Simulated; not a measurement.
Breaking the B1–H2 bond in BH (multiplicity 1 held). Energies count from the point at 1.233 Å.


| level | energy at R = 4.932 Å (kJ/mol) | minus FCI/cc-pVDZ | cost |
|---|---|---|---|
| R-HF/cc-pVDZ | 698.6 | 367.8 | - |
| U-HF/cc-pVDZ | 268.6 | -62.2 | - |
| R-MP2/cc-pVDZ | 445.0 | 114.1 | - |
| U-MP2/cc-pVDZ | 302.8 | -28.0 | - |
| R-SCS-MP2/cc-pVDZ | 395.3 | 64.5 | - |
| U-SCS-MP2/cc-pVDZ | 306.7 | -24.1 | - |
| R-CCSD/cc-pVDZ | 356.3 | 25.5 | - |
| U-CCSD/cc-pVDZ | 328.8 | -2.0 | - |
| R-CCSD(T)/cc-pVDZ | 284.2 | -46.6 | ×1 |
| U-CCSD(T)/cc-pVDZ | 330.4 | -0.5 | - |
| R-CCSDT/cc-pVDZ | 330.7 | -0.1 | - |
| R-CCSDT(Q)/cc-pVDZ | 333.2 | 2.4 | ×2 |
| CASSCF(4,5)/cc-pVDZ | 312.9 | -18.0 | - |
| SC-NEVPT2 on CASSCF(4,5)/cc-pVDZ | 319.1 | -11.8 | - |
| FIC-NEVPT4(SD) on CASSCF(4,5)/cc-pVDZ | 326.3 | -4.6 | - |
| FIC-MRCISD on CASSCF(4,5)/cc-pVDZ | 328.6 | -2.2 | - |
| FIC-MRCISD+Q on CASSCF(4,5)/cc-pVDZ | 328.7 | -2.1 | - |
| FCI/cc-pVDZ | 330.8 | 0.0 | - |

 Full CI is exact for the correlated electrons in its own basis alone.

The rows run from 268.6 (U-HF/cc-pVDZ) to 698.6 kJ/mol (R-HF/cc-pVDZ). In cc-pVDZ the value moves R-HF 698.6, R-MP2 445.0, R-CCSD 356.3, R-CCSD(T) 284.2, a shift of -414.4 from R-HF to R-CCSD(T). At this stretch R-CCSD ends 25.5 kJ/mol above full CI and R-CCSD(T) falls 46.6 kJ/mol below it: both are failures of these methods on a closed-shell reference as the bond breaks, not the bond's true energy.

Restricted levels (R-, RO-) in cc, def2 and unpolarised 6-31G sets keep to the state of the molecule at rest. Unrestricted levels (U-) break spin symmetry where that is lower. Active spaces are followed from rest. Full CI gives the lowest state of the spin. Levels need not reach the same state.

Cores are frozen in the correlated methods.

Doubts at one or more of the structures used: a restricted determinant that unrestricted orbitals would lower (R-HF/cc-pVDZ, R-MP2/cc-pVDZ, R-SCS-MP2/cc-pVDZ, R-CCSD/cc-pVDZ, R-CCSD(T)/cc-pVDZ, R-CCSDT/cc-pVDZ, R-CCSDT(Q)/cc-pVDZ); a spin-contaminated determinant (U-HF/cc-pVDZ, U-MP2/cc-pVDZ, U-SCS-MP2/cc-pVDZ, U-CCSD/cc-pVDZ, U-CCSD(T)/cc-pVDZ); other coupled-cluster roots lie near (R-CCSD/cc-pVDZ, R-CCSD(T)/cc-pVDZ, R-CCSDT/cc-pVDZ, R-CCSDT(Q)/cc-pVDZ); T1 above 0.05 (R-CCSD/cc-pVDZ, U-CCSD/cc-pVDZ, R-CCSD(T)/cc-pVDZ, U-CCSD(T)/cc-pVDZ, R-CCSDT/cc-pVDZ, R-CCSDT(Q)/cc-pVDZ).

Codes used: the program with Gaussian orbitals. Values without a source in brackets are computed.

Costs are rough ratios of core time to R-CCSD(T)/cc-pVDZ (about 0.6 s over the structures, on one shared machine); a dash marks a level with no comparable run of its own.
